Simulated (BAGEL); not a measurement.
**HF/STO-3G (density fitting with cc-pvqz-jkfit) run of C3H6S3 (1,3,5-trithiane)**

Aim: the energy change on altering one bond length of C3H6S3 (1,3,5-trithiane) at HF/STO-3G (density fitting with cc-pvqz-jkfit), from 2 runs. 

Program for the calculation: BAGEL 1.2.2.

3 further runs of the same task are left out: 3 set aside as unsound or not needed. Runs told in other sessions of the task aren't counted.

### Step 1. The system as given

C3H6S3 has 12 atoms, charge 0, and is taken as a singlet. As SMILES, `C1SCSCS1`. The shape is that of a PBE0-D4/def2-TZVP optimisation. This is one conformer, not always the lowest.

Bond lengths: C1–S2 1.799 Å, S2–C3 1.799 Å, C3–S4 1.799 Å, S4–C5 1.799 Å, C1–S6 1.799 Å, C5–S6 1.799 Å, C1–H7 1.090 Å, C1–H8 1.094 Å, C3–H9 1.094 Å, C3–H10 1.090 Å, C5–H11 1.090 Å, C5–H12 1.094 Å. Some angles: C1–S2–C3 98.7°, S2–C1–S6 116.3°, S2–C3–S4 116.3°, C3–S4–C5 98.7°, S4–C5–S6 116.3°, C1–S6–C5 98.7°, S2–C1–H7 106.4°, S2–C1–H8 109.7°, S6–C1–H7 106.4°, S6–C1–H8 109.7°.

### Step 2. A single-point energy at HF/STO-3G (density fitting with cc-pvqz-jkfit)

input.json reads:

```json
{ "bagel" : [

{
  "title" : "molecule",
  "basis" : "sto-3g",
  "df_basis" : "cc-pvqz-jkfit",
  "angstrom" : true,
  "geometry" : [
    { "atom" : "C", "xyz" : [   -1.362140,   -0.696780,    0.380560 ] },
    { "atom" : "S", "xyz" : [   -0.934790,   -0.946510,   -1.349450 ] },
    { "atom" : "C", "xyz" : [    0.801340,   -0.480180,   -1.270060 ] },
    { "atom" : "S", "xyz" : [    1.146280,    1.238160,   -0.862370 ] },
    { "atom" : "C", "xyz" : [    0.496640,    1.254550,    0.815590 ] },
    { "atom" : "S", "xyz" : [   -1.275890,    0.995650,    0.985620 ] },
    { "atom" : "H", "xyz" : [   -2.401310,   -1.008780,    0.488250 ] },
    { "atom" : "H", "xyz" : [   -0.746540,   -1.345630,    1.010120 ] },
    { "atom" : "H", "xyz" : [    1.328610,   -1.137870,   -0.573110 ] },
    { "atom" : "H", "xyz" : [    1.210010,   -0.647210,   -2.267000 ] },
    { "atom" : "H", "xyz" : [    0.701390,    2.248450,    1.214380 ] },
    { "atom" : "H", "xyz" : [    1.036410,    0.526140,    1.427480 ] }
  ]
},
{
  "title" : "hf"
},
{
  "title" : "print",
  "file" : "orbitals.molden",
  "orbitals" : true
}

]}
```

Launch:

```bash
$ BAGEL_NUM_THREADS=1 BAGEL input.json > input.out
```

Standard output:

```text
* using 1 threads per process

  ===============================================================
  ===============================================================

  *** Geometry ***

  { "atom" : "C", "xyz" : [     -2.574072,     -1.316723,      0.719154 ] },
  { "atom" : "S", "xyz" : [     -1.766497,     -1.788645,     -2.550091 ] },
  { "atom" : "C", "xyz" : [      1.514313,     -0.907409,     -2.400066 ] },
  { "atom" : "S", "xyz" : [      2.166155,      2.339783,     -1.629643 ] },
  { "atom" : "C", "xyz" : [      0.938514,      2.370756,      1.541242 ] },
  { "atom" : "S", "xyz" : [     -2.411083,      1.881506,      1.862552 ] },
  { "atom" : "H", "xyz" : [     -4.537818,     -1.906318,      0.922659 ] },
  { "atom" : "H", "xyz" : [     -1.410756,     -2.542872,      1.908850 ] },
  { "atom" : "H", "xyz" : [      2.510709,     -2.150263,     -1.083021 ] },
  { "atom" : "H", "xyz" : [      2.286588,     -1.223050,     -4.284009 ] },
  { "atom" : "H", "xyz" : [      1.325435,      4.248955,      2.294846 ] },
  { "atom" : "H", "xyz" : [      1.958531,      0.994261,      2.697546 ] },

  Number of auxiliary basis functions:     1068

  Since a DF basis is specified, we compute 2- and 3-index integrals:
    o Being stored without compression. Storage requirement is 0.020 GB

  Number of basis functions:       48
  Number of electrons      :       72

    * METHOD: MOLECULE                             1.88

  *** RHF ***

  === Nuclear Repulsion ===
   455.3244361449

      * DIIS with orbital gradients will be used.

  === RHF iteration (sto-3g) ===
      0      -1295.14720579          0.01210717           0.20
      1      -1295.25446787          0.00461172           0.19
      2      -1295.26938022          0.00065352           0.19
      3      -1295.27005197          0.00005645           0.19
      4      -1295.27005934          0.00001293           0.19
      5      -1295.27005976          0.00000184           0.19
      6      -1295.27005977          0.00000034           0.20
      7      -1295.27005977          0.00000004           0.19
      8      -1295.27005977          0.00000001           0.19
    * SCF iteration converged.

    * Permanent dipole moment:
           (   -0.290988,     0.351910,    -0.335225) a.u.

    * METHOD: HF                                   2.09

    * METHOD: PRINT                                0.01

  ===============================================================
```

Wall time 4.5 s (1 thread of Intel Xeon Platinum 8259CL at 2.50GHz (Skylake/Cascade Lake), shared host); peak memory 0.16 GiB.

### Step 3. The distorted shape

input.json reads:

```json
{ "bagel" : [

{
  "title" : "molecule",
  "basis" : "sto-3g",
  "df_basis" : "cc-pvqz-jkfit",
  "angstrom" : true,
  "geometry" : [
    { "atom" : "C", "xyz" : [      -1.392859,      -0.845896,       0.320729 ] },
    { "atom" : "S", "xyz" : [      -0.965509,      -1.095626,      -1.409281 ] },
    { "atom" : "C", "xyz" : [       0.770621,      -0.629296,      -1.329891 ] },
    { "atom" : "S", "xyz" : [       1.115561,       1.089044,      -0.922201 ] },
    { "atom" : "C", "xyz" : [       0.465921,       1.105434,       0.755759 ] },
    { "atom" : "S", "xyz" : [      -1.306609,       0.846534,       0.925789 ] },
    { "atom" : "H", "xyz" : [      -2.432029,      -1.157896,       0.428419 ] },
    { "atom" : "H", "xyz" : [      -0.777259,      -1.494746,       0.950289 ] },
    { "atom" : "H", "xyz" : [       1.297891,      -1.286986,      -0.632941 ] },
    { "atom" : "H", "xyz" : [       1.179291,      -0.796326,      -2.326831 ] },
    { "atom" : "H", "xyz" : [       0.701390,       2.248450,       1.214380 ] },
    { "atom" : "H", "xyz" : [       1.005691,       0.377024,       1.367649 ] }
  ]
},

{ "title" : "hf" },

{ "title" : "print", "file" : "orbitals.molden", "orbitals" : true }

]}
```

Launch:

```bash
$ BAGEL_NUM_THREADS=1 BAGEL input.json > input.out
```

Standard output:

```text
* using 1 threads per process

  ===============================================================
  ===============================================================

  *** Geometry ***

  { "atom" : "C", "xyz" : [     -2.632122,     -1.598512,      0.606090 ] },
  { "atom" : "S", "xyz" : [     -1.824548,     -2.070433,     -2.663155 ] },
  { "atom" : "C", "xyz" : [      1.456263,     -1.189197,     -2.513130 ] },
  { "atom" : "S", "xyz" : [      2.108105,      2.057995,     -1.742707 ] },
  { "atom" : "C", "xyz" : [      0.880463,      2.088968,      1.428178 ] },
  { "atom" : "S", "xyz" : [     -2.469133,      1.599717,      1.749488 ] },
  { "atom" : "H", "xyz" : [     -4.595869,     -2.188106,      0.809595 ] },
  { "atom" : "H", "xyz" : [     -1.468807,     -2.824661,      1.795786 ] },
  { "atom" : "H", "xyz" : [      2.452659,     -2.432051,     -1.196085 ] },
  { "atom" : "H", "xyz" : [      2.228537,     -1.504838,     -4.397073 ] },
  { "atom" : "H", "xyz" : [      1.325435,      4.248955,      2.294846 ] },
  { "atom" : "H", "xyz" : [      1.900481,      0.712472,      2.584482 ] },

  Number of auxiliary basis functions:     1068

  Since a DF basis is specified, we compute 2- and 3-index integrals:
    o Being stored without compression. Storage requirement is 0.020 GB

  Number of basis functions:       48
  Number of electrons      :       72

    * METHOD: MOLECULE                             1.88

  *** RHF ***

  === Nuclear Repulsion ===
   454.4410789757

      * DIIS with orbital gradients will be used.

  === RHF iteration (sto-3g) ===
      0      -1295.12416487          0.01243953           0.21
      1      -1295.23439525          0.00492050           0.20
      2      -1295.25098136          0.00067952           0.20
      3      -1295.25169226          0.00007612           0.20
      4      -1295.25170120          0.00002503           0.21
      5      -1295.25170214          0.00000604           0.21
      6      -1295.25170222          0.00000104           0.21
      7      -1295.25170222          0.00000019           0.20
      8      -1295.25170222          0.00000004           0.21
      9      -1295.25170222          0.00000001           0.20
     10      -1295.25170222          0.00000000           0.20
    * SCF iteration converged.

    * Permanent dipole moment:
           (   -0.287827,     0.366111,    -0.329219) a.u.

    * METHOD: HF                                   2.63

    * METHOD: PRINT                                0.01

  ===============================================================
```

Wall time 4.8 s (1 thread of Intel Xeon Platinum 8259CL at 2.50GHz (Skylake/Cascade Lake), shared host); peak memory 0.16 GiB.

### Step 4. What came out

At HF/STO-3G (density fitting with cc-pvqz-jkfit):

```
                                                          quantity           value
                                         first shape: total energy  -1295.27006 Eh
                                        first shape: dipole moment          1.44 D
                                          first shape: HOMO energy        -6.56 eV
                                          first shape: LUMO energy        11.27 eV
                                        first shape: HOMO–LUMO gap        17.83 eV
                                     distorted shape: total energy  -1295.25170 Eh
                                    distorted shape: dipole moment          1.45 D
                                      distorted shape: HOMO energy        -6.56 eV
                                      distorted shape: LUMO energy        11.25 eV
                                    distorted shape: HOMO–LUMO gap        17.81 eV
energy change with the C5–H11 bond stretched from 1.090 to 1.254 Å        0.500 eV
```

In words: With the C5–H11 bond stretched from 1.090 to 1.254 Å the energy rises by 0.50 eV (11.5 kcal/mol). The first shape isn't relaxed at this level, so the change isn't measured from a minimum. The minimal basis adds a large error of its own.
